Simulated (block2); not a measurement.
# HNO2 (nitrous acid) at DMRG/STO-6G

What is the vertical singlet–triplet gap of HNO2 (nitrous acid) at DMRG/STO-6G? Input form: a Python script.

The calculation is run with block2 0.5.4.

4 further runs of the same task are left out: 1 that didn't finish, 3 set aside as unsound or not needed.

**1. The system as given**

The species is HNO2 (4 atoms), meant as a singlet with charge 0. As SMILES, `O=NO`. Geometry: relaxed at PBE0-D4/def2-TZVP.

Bond lengths: O1–N2 1.162 Å, N2–O3 1.397 Å, O3–H4 0.967 Å. Angles: O1–N2–O3 111.2°, N2–O3–H4 102.9°.

**2. The energy at DMRG/STO-6G**

job.py reads:

```python
import numpy as np
from pyscf import cc, dft, gto, mcscf, mp, scf
from pyblock2._pyscf.ao2mo import integrals as itg
from pyblock2.driver.core import DMRGDriver, SymmetryTypes

geom = """
O      0.78168521     0.08925176     2.71602777
N      0.60499582    -0.79255114     0.71312595
O     -0.68530918     0.82138836    -0.93097358
H     -0.70135295    -0.11808899    -2.49818014
"""
mol = gto.M(
    atom=geom,
    basis="sto-6g",
    unit="bohr",
    charge=0,
    verbose=3,
)
print("nao                      = %d" % (mol.nao))
mf = scf.RHF(mol)
mf.conv_tol = 1e-10
mf.max_cycle = 200
mf.kernel()
if not mf.converged:
    mf = mf.newton().run(mf.mo_coeff, mf.mo_occ)
print("E(SCF)                   = %.10f" % (mf.e_tot))
ref = mf
pt = mp.MP2(ref, frozen=3).run()
mycc = cc.CCSD(ref, frozen=3)
mycc.max_cycle = 150
mycc.kernel()
print("E(MP2)                   = %.10f" % (pt.e_tot))
if mycc.converged:
    print("CCSD total energy        = %.10f" % (mycc.e_tot))
    print("CCSD(T) total energy     = %.10f" % (mycc.e_tot + mycc.ccsd_t()))
    print(f"T1                       = {mycc.get_t1_diagnostic():.4f}")
ks = dft.RKS(mol, xc="hse06").set(conv_tol=1e-9, verbose=3).run()
if ks.converged:
    print(f"E(HSE06)                 = {ks.e_tot:.8f}")
ks = dft.RKS(mol, xc="pbe").set(conv_tol=1e-9, verbose=3).run()
if ks.converged:
    print("E(PBE)                   = %.8f" % (ks.e_tot))
ks = dft.RKS(mol, xc="m06l").set(conv_tol=1e-9, verbose=3).run()
if ks.converged:
    print(f"E(M06-L)                 = {ks.e_tot:.8f}")
ks = dft.RKS(mol, xc="pbe0").set(conv_tol=1e-9, verbose=3).run()
if ks.converged:
    print(f"E(PBE0)                  = {ks.e_tot:.8f}")
ks = dft.RKS(mol, xc="b3lyp").set(conv_tol=1e-9, verbose=3).run()
if ks.converged:
    print(f"E(B3LYP)                 = {ks.e_tot:.8f}")
occ_no, mo = mcscf.addons.make_natural_orbitals(mp.MP2(mf, frozen=3).run())
mf.mo_coeff = mo
ncas, n_elec, spin, ecore, h1e, g2e, orb_sym = itg.get_rhf_integrals(mf, ncore=3, ncas=13, pg_symm=False, g2e_symm=8)
dmrg = DMRGDriver(scratch="./tmp", symm_type=SymmetryTypes.SU2, stack_mem=1500 << 20, n_threads=1)
dmrg.initialize_system(n_sites=ncas, n_elec=n_elec, spin=spin, orb_sym=orb_sym)
mpo = dmrg.get_qc_mpo(h1e=h1e, g2e=g2e, ecore=ecore, iprint=0)
occs = np.array([1.7] * 9 + [0.3] * 4)
psi = dmrg.get_random_mps(tag="GS", bond_dim=25, nroots=1, occs=occs)
bond_dims = [25] * 4 + [50] * 4 + [100] * 2
noises = [0.0001] * 4 + [0.0001] * 4 + [1e-05] * 2 + [0]
thrds = [1e-07] * 10
e = dmrg.dmrg(mpo, psi, n_sweeps=16, tol=1e-06, bond_dims=bond_dims, noises=noises, thrds=thrds, iprint=1)
ms, dws, es = dmrg.get_dmrg_results()
print("max discarded weight     = %.3e" % (dws[-1]))
print(f"total energy             = {e:.10f}")
dm1 = dmrg.get_1pdm(psi)
print("NOONs                    =", np.round(np.linalg.eigvalsh(dm1)[::-1], 5).tolist())
c_act = mf.mo_coeff[:, 3:16]
dm_ao = c_act @ dm1 @ c_act.T + 2 * mf.mo_coeff[:, :3] @ mf.mo_coeff[:, :3].T
print("dipole / D               =", np.round(scf.hf.dip_moment(mol, dm_ao, verbose=0), 4).tolist())
print(f"max block entropy        = {max(dmrg.get_bipartite_entanglement(psi)):.4f}")
ci = mcscf.CASCI(mf, 13, (9, 9))
ci.fix_spin_(ss=0)
ci.fcisolver.conv_tol = 1e-10
ci.fcisolver.max_cycle = 200
ci.kernel()
print(f"exact diagonalisation    = {ci.e_tot:.10f}")
```

Launch:

```
$ python job.py
```

The program printed:

```text
nao                      = 16
converged SCF energy = -203.849781583972
E(SCF)                   = -203.8497815840
E(RMP2) = -204.009620403891  E_corr = -0.159838819918999
E(SCS-RMP2) = -204.014040683447  E_corr = -0.164259099474986
E(CCSD) = -204.0375135005982  E_corr = -0.1877319166260903
E(MP2)                   = -204.0096204039
CCSD total energy        = -204.0375135006
CCSD(T) correction = -0.00652679706100378
CCSD(T) total energy     = -204.0440402977
T1                       = 0.0194
converged SCF energy = -204.663920862593
E(HSE06)                 = -204.66392086
converged SCF energy = -204.644066831921
E(PBE)                   = -204.64406683
converged SCF energy = -204.90139407236
E(M06-L)                 = -204.90139407
converged SCF energy = -204.651311262076
E(PBE0)                  = -204.65131126
converged SCF energy = -204.82903849578
E(B3LYP)                 = -204.82903850
E(RMP2) = -204.009620403891  E_corr = -0.159838819918999
E(SCS-RMP2) = -204.014040683447  E_corr = -0.164259099474986

Sweep =    0 | Direction =  forward | Bond dimension =   25 | Noise =  1.00e-04 | Dav threshold =  1.00e-07
Time elapsed =      0.241 | E =    -203.9882577204 | DW = 2.55888e-05

Sweep =    1 | Direction = backward | Bond dimension =   25 | Noise =  1.00e-04 | Dav threshold =  1.00e-07
Time elapsed =      0.490 | E =    -204.0223088923 | DE = -3.41e-02 | DW = 2.39269e-04

Sweep =    2 | Direction =  forward | Bond dimension =   25 | Noise =  1.00e-04 | Dav threshold =  1.00e-07
Time elapsed =      0.745 | E =    -204.0298616131 | DE = -7.55e-03 | DW = 3.46822e-04

Sweep =    3 | Direction = backward | Bond dimension =   25 | Noise =  1.00e-04 | Dav threshold =  1.00e-07
Time elapsed =      0.991 | E =    -204.0332411805 | DE = -3.38e-03 | DW = 3.41663e-04

Sweep =    4 | Direction =  forward | Bond dimension =   50 | Noise =  1.00e-04 | Dav threshold =  1.00e-07
Time elapsed =      1.366 | E =    -204.0372093863 | DE = -3.97e-03 | DW = 1.80803e-05

Sweep =    5 | Direction = backward | Bond dimension =   50 | Noise =  1.00e-04 | Dav threshold =  1.00e-07
Time elapsed =      1.931 | E =    -204.0414101887 | DE = -4.20e-03 | DW = 1.19078e-04

Sweep =    6 | Direction =  forward | Bond dimension =   50 | Noise =  1.00e-04 | Dav threshold =  1.00e-07
Time elapsed =      2.511 | E =    -204.0424252962 | DE = -1.02e-03 | DW = 1.78342e-04

Sweep =    7 | Direction = backward | Bond dimension =   50 | Noise =  1.00e-04 | Dav threshold =  1.00e-07
Time elapsed =      3.072 | E =    -204.0428929798 | DE = -4.68e-04 | DW = 1.96244e-04

Sweep =    8 | Direction =  forward | Bond dimension =  100 | Noise =  1.00e-05 | Dav threshold =  1.00e-07
Time elapsed =      4.116 | E =    -204.0440607942 | DE = -1.17e-03 | DW = 7.54136e-07

Sweep =    9 | Direction = backward | Bond dimension =  100 | Noise =  1.00e-05 | Dav threshold =  1.00e-07
Time elapsed =      6.034 | E =    -204.0456919787 | DE = -1.63e-03 | DW = 4.83698e-05

Sweep =   10 | Direction =  forward | Bond dimension =  100 | Noise =  0.00e+00 | Dav threshold =  1.00e-07
Time elapsed =      7.729 | E =    -204.0460012640 | DE = -3.09e-04 | DW = 6.13374e-05

Sweep =   11 | Direction = backward | Bond dimension =  100 | Noise =  0.00e+00 | Dav threshold =  1.00e-07
Time elapsed =      9.337 | E =    -204.0460361285 | DE = -3.49e-05 | DW = 6.23618e-05

Sweep =   12 | Direction =  forward | Bond dimension =  100 | Noise =  0.00e+00 | Dav threshold =  1.00e-07
Time elapsed =     10.886 | E =    -204.0460759648 | DE = -3.98e-05 | DW = 6.36678e-05

Sweep =   13 | Direction = backward | Bond dimension =  100 | Noise =  0.00e+00 | Dav threshold =  1.00e-07
Time elapsed =     12.470 | E =    -204.0460758202 | DE = 1.45e-07 | DW = 6.33921e-05

max discarded weight     = 6.339e-05
total energy             = -204.0460758202
NOONs                    = [1.99795, 1.99757, 1.99357, 1.98216, 1.97715, 1.97713, 1.97139, 1.94654, 1.90631, 0.1243, 0.0695, 0.02868, 0.02777]
dipole / D               = [-0.2509, -0.3756, -1.431]
max block entropy        = 0.7365
CASCI E = -204.046534811940  E(CI) = -81.0256043959282  S^2 = 0.0000000
exact diagonalisation    = -204.0465348119
```

Run time: 40 s. Hardware: 1 thread of Arm Neoverse V2, shared host; peak memory 0.36 GiB.

**3. The triplet: the energy at DMRG/STO-6G**

job.py reads:

```python
import numpy as np
from pyscf import cc, dft, gto, mcscf, mp, scf
from pyblock2._pyscf.ao2mo import integrals as itg
from pyblock2.driver.core import DMRGDriver, SymmetryTypes

geom = """
O      0.413650     0.047230     1.437260
N      0.320150    -0.419400     0.377370
O     -0.362650     0.434660    -0.492650
H     -0.371140    -0.062490    -1.321980
"""
mol = gto.M(
    atom=geom,
    basis="sto-6g",
    spin=2,
    verbose=3,
)
print("nao                      = %d" % (mol.nao))
mf = scf.ROHF(mol)
mf.conv_tol = 1e-10
mf.max_cycle = 200
mf.kernel()
if not mf.converged:
    mf = mf.newton().run(mf.mo_coeff, mf.mo_occ)
print(f"reference energy         = {mf.e_tot:.10f}")
# single-reference ladder for comparison
ref = scf.UHF(mol).run(mf.make_rdm1(), conv_tol=1e-10)
pt = mp.MP2(ref, frozen=3).run()
mycc = cc.CCSD(ref, frozen=3)
mycc.max_cycle = 150
mycc.kernel()
print(f"MP2 total energy         = {pt.e_tot:.10f}")
if mycc.converged:
    print(f"CCSD total energy        = {mycc.e_tot:.10f}")
    print(f"CCSD(T) total energy     = {mycc.e_tot + mycc.ccsd_t():.10f}")
# a few density functionals on the same geometry and basis
ks = dft.UKS(mol, xc="hse06").set(conv_tol=1e-9, verbose=3).run(mf.make_rdm1())
if ks.converged:
    print("E(HSE06)                 = %.8f" % (ks.e_tot))
ks = dft.UKS(mol, xc="pbe").set(conv_tol=1e-9, verbose=3).run(mf.make_rdm1())
if ks.converged:
    print("E(PBE)                   = %.8f" % (ks.e_tot))
ks = dft.UKS(mol, xc="m06l").set(conv_tol=1e-9, verbose=3).run(mf.make_rdm1())
if ks.converged:
    print("E(M06-L)                 = %.8f" % (ks.e_tot))
ks = dft.UKS(mol, xc="pbe0").set(conv_tol=1e-9, verbose=3).run(mf.make_rdm1())
if ks.converged:
    print("E(PBE0)                  = %.8f" % (ks.e_tot))
ks = dft.UKS(mol, xc="b3lyp").set(conv_tol=1e-9, verbose=3).run(mf.make_rdm1())
if ks.converged:
    print("E(B3LYP)                 = %.8f" % (ks.e_tot))
# CCSD natural orbitals
occ_no, mo = mcscf.addons.make_natural_orbitals(cc.CCSD(mf.to_uhf(), frozen=3).run())
mf.mo_coeff = mo
ncas, n_elec, spin, ecore, h1e, g2e, orb_sym = itg.get_rhf_integrals(mf, ncore=3, ncas=13, pg_symm=False, g2e_symm=1)
dmrg = DMRGDriver(scratch="./tmp", symm_type=SymmetryTypes.SU2, stack_mem=1500 << 20, n_threads=1)
# orbital ordering
idx = dmrg.orbital_reordering(h1e, g2e, method="fiedler")
print("orbital order:", idx.tolist())
h1e = h1e[np.ix_(idx, idx)]
g2e = g2e[np.ix_(idx, idx, idx, idx)]
orb_sym = np.array(orb_sym)[idx]
dmrg.initialize_system(n_sites=ncas, n_elec=n_elec, spin=spin, orb_sym=orb_sym)
mpo = dmrg.get_qc_mpo(h1e=h1e, g2e=g2e, ecore=ecore, iprint=0)
psi = dmrg.get_random_mps(tag="GS", bond_dim=50, nroots=1)
bond_dims = [50] * 2 + [100] * 4
noises = [0.0001] * 2 + [1e-05] * 4 + [0]
thrds = [1e-09] * 6
e = dmrg.dmrg(mpo, psi, n_sweeps=12, tol=1e-07, bond_dims=bond_dims, noises=noises, thrds=thrds, iprint=2)
ms, dws, es = dmrg.get_dmrg_results()
print("max discarded weight     = %.3e" % (dws[-1]))
print(f"final energy             = {e:.10f}")
csf, coef = dmrg.get_csf_coefficients(psi, cutoff=0.05, iprint=1)
print("leading coefficient squared = %.4f" % (np.max(np.abs(coef)) ** 2))
# FCI check
ci = mcscf.CASCI(mf, 13, (10, 8))
ci.fix_spin_(ss=2)
ci.fcisolver.conv_tol = 1e-10
ci.fcisolver.max_cycle = 200
ci.kernel()
print("exact diagonalisation    = %.10f" % (ci.e_tot))
```

Launch:

```
$ python job.py
```

The program printed:

```text
nao                      = 16
converged SCF energy = -203.810752457811
reference energy         = -203.8107524578
converged SCF energy = -203.815752150228  <S^2> = 2.0223819  2S+1 = 3.0148843
E(UMP2) = -203.917760191015  E_corr = -0.102008040787414
E(SCS-UMP2) = -203.915929652969  E_corr = -0.100177502741931
E(UCCSD) = -203.9546299286522  E_corr = -0.1388777784246223
MP2 total energy         = -203.9177601910
CCSD total energy        = -203.9546299287
UCCSD(T) correction = -0.00239805146745369
CCSD(T) total energy     = -203.9570279801
converged SCF energy = -204.589292105311  <S^2> = 2.0046396  2S+1 = 3.0030914
E(HSE06)                 = -204.58929211

WARN: HOMO -0.0106838336608426 >= LUMO -0.073077075796721

WARN: HOMO 0.0201098960175975 >= LUMO -0.0602938311636267

WARN: HOMO 0.006127685757089 >= LUMO -0.071061593199095

WARN: HOMO 0.00181876271309522 >= LUMO -0.0719643017943594

WARN: HOMO 0.00117261959725407 >= LUMO -0.0729418841733349

WARN: HOMO 0.00172211540546041 >= LUMO -0.0724956544373621

WARN: HOMO 0.00165796042481325 >= LUMO -0.072562047264374

WARN: HOMO 0.00166944488828352 >= LUMO -0.0725487309238158

WARN: HOMO 0.00166781369284386 >= LUMO -0.0725495076905515

WARN: HOMO 0.00166786847192213 >= LUMO -0.0725495498532337

converged SCF energy = -204.556524195723  <S^2> = 2.0012164  2S+1 = 3.0008108
E(PBE)                   = -204.55652420

WARN: HOMO -0.0241927191157563 >= LUMO -0.0780564110371283

WARN: HOMO 0.00221654176647923 >= LUMO -0.069393237910037

WARN: HOMO -0.00739011696222402 >= LUMO -0.0784517596974273

WARN: HOMO -0.0110179743588895 >= LUMO -0.0798712648754037

WARN: HOMO -0.0107563326334033 >= LUMO -0.0803699967563654

WARN: HOMO -0.0100973611869829 >= LUMO -0.0799084508096801

WARN: HOMO -0.0101968186282742 >= LUMO -0.0799847524810193

WARN: HOMO -0.0101937225736369 >= LUMO -0.0799637562515008

WARN: HOMO -0.0101953792874638 >= LUMO -0.0799644190184435

[... 6 lines left out ...]
converged SCF energy = -204.752482578043  <S^2> = 2.003798  2S+1 = 3.0025309
[... 30 lines left out ...]
 --> Site =   11-  12 .. Mmps =   30 Ndav =   1 E =   -203.7694564186 Error = 1.40e-21 FLOPS = 2.63e+08 Tdav = 0.00 T = 0.01
[... 20 lines left out ...]
 <-- Site =    0-   1 .. Mmps =   32 Ndav =   1 E =   -203.9491803692 Error = 7.58e-21 FLOPS = 3.02e+08 Tdav = 0.00 T = 0.01
[... 20 lines left out ...]
 --> Site =   11-  12 .. Mmps =   43 Ndav =   1 E =   -203.9575774444 Error = 2.11e-20 FLOPS = 5.87e+08 Tdav = 0.00 T = 0.02
[... 20 lines left out ...]
 <-- Site =    0-   1 .. Mmps =   79 Ndav =   1 E =   -203.9579831341 Error = 2.30e-20 FLOPS = 6.00e+08 Tdav = 0.00 T = 0.02
[... 20 lines left out ...]
 --> Site =   11-  12 .. Mmps =   48 Ndav =   1 E =   -203.9579974346 Error = 2.20e-20 FLOPS = 5.98e+08 Tdav = 0.00 T = 0.02
[... 20 lines left out ...]
 <-- Site =    0-   1 .. Mmps =   80 Ndav =   1 E =   -203.9579976563 Error = 3.62e-20 FLOPS = 6.43e+08 Tdav = 0.00 T = 0.02
[... 20 lines left out ...]
 --> Site =   11-  12 .. Mmps =   32 Ndav =   1 E =   -203.9580000493 Error = 8.69e-21 FLOPS = 4.12e+08 Tdav = 0.00 T = 0.01
[... 20 lines left out ...]
 <-- Site =    0-   1 .. Mmps =   54 Ndav =   1 E =   -203.9580010326 Error = 1.02e-20 FLOPS = 5.58e+08 Tdav = 0.00 T = 0.02
[... 20 lines left out ...]
 --> Site =   11-  12 .. Mmps =   29 Ndav =   1 E =   -203.9580007337 Error = 1.83e-20 FLOPS = 3.23e+08 Tdav = 0.00 T = 0.01
[... 15 lines left out ...]
 <-- Site =    5-   6 .. Mmps =  100 Ndav =   6 E =   -203.9581972145 Error = 5.75e-05 FLOPS = 4.47e+09 Tdav = 0.29 T = 0.65
 <-- Site =    4-   5 .. Mmps =  100 Ndav =   6 E =   -203.9580716077 Error = 2.03e-05 FLOPS = 4.35e+09 Tdav = 0.20 T = 0.33
 <-- Site =    3-   4 .. Mmps =  100 Ndav =   4 E =   -203.9580049026 Error = 9.41e-07 FLOPS = 3.92e+09 Tdav = 0.04 T = 0.12
 <-- Site =    2-   3 .. Mmps =  100 Ndav =   2 E =   -203.9580010293 Error = 3.31e-19 FLOPS = 2.61e+09 Tdav = 0.01 T = 0.06
 <-- Site =    1-   2 .. Mmps =   75 Ndav =   1 E =   -203.9580010293 Error = 7.36e-20 FLOPS = 1.56e+09 Tdav = 0.00 T = 0.04
 <-- Site =    0-   1 .. Mmps =   55 Ndav =   1 E =   -203.9580010293 Error = 1.04e-20 FLOPS = 5.96e+08 Tdav = 0.00 T = 0.02
[... 8 lines left out ...]
max discarded weight     = 5.751e-05
final energy             = -203.9581972145
DTRIE T =      0.002
Number of CSF =          7 (cutoff =      0.05)
Sum of weights of included CSF =    0.939197157328607

CSF          0 02222002-22-2  =    0.953857992722416
CSF          1 0222200-2222-  =    0.108140463952333
CSF          2 02222200-22-2  =   -0.067340553057115
CSF          3 02222-0-+22-2  =    0.063607474217561
CSF          4 20222002-22-2  =   -0.061752863529330
CSF          5 0222+0-2-222-  =    0.052569742235229
CSF          6 02222-0+-22-2  =   -0.050000722886951
leading coefficient squared = 0.9098
CASCI E = -203.958423385908  E(CI) = -80.9375867983223  S^2 = 2.0000000
exact diagonalisation    = -203.9584233859
```

Wall time 44 s (1 thread of Arm Neoverse V2, shared host); peak memory 0.33 GiB.

**4. Results**

Level: DMRG/STO-6G, 3 core orbitals frozen.

| quantity | value |
| --- | --- |
| run 1, DMRG/STO-6G: total energy | -204.04608 Eh |
| run 1, DMRG/STO-6G: dipole moment (of the density that the program reports) | 1.50 D |
| run 1, DMRG/STO-6G: T1 diagnostic of the CCSD step | 0.019 |
| triplet: total energy | -203.95820 Eh |
| vertical energy of the triplet above the singlet | 2.391 eV |

At this shape the triplet lies 2.39 eV (231 kJ/mol) above the singlet. In a minimal basis such a difference can be off by several eV, whatever the method.
